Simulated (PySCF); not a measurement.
Level of theory: TPSSh-D3(BJ)/def2-TZVP // BP86-D3(BJ)/def2-SVP (PySCF 2.14.0). All species are isolated molecules in the gas phase. 

Reference species (SMILES): `CN(C)C` (neutral, multiplicity 1).

The HOMO–LUMO gap is 6.31 eV and the dipole moment is 0.43 D.

Changed species: `c1ncccc1` (free base pyridine; the reference has free base N(CH3)3).

### Question
Give the shifts of the HOMO–LUMO gap and dipole moment.

### Answer
the HOMO–LUMO gap falls by 1.01 eV, to 5.30 eV; the dipole moment rises by 1.77 D, to 2.20 D.
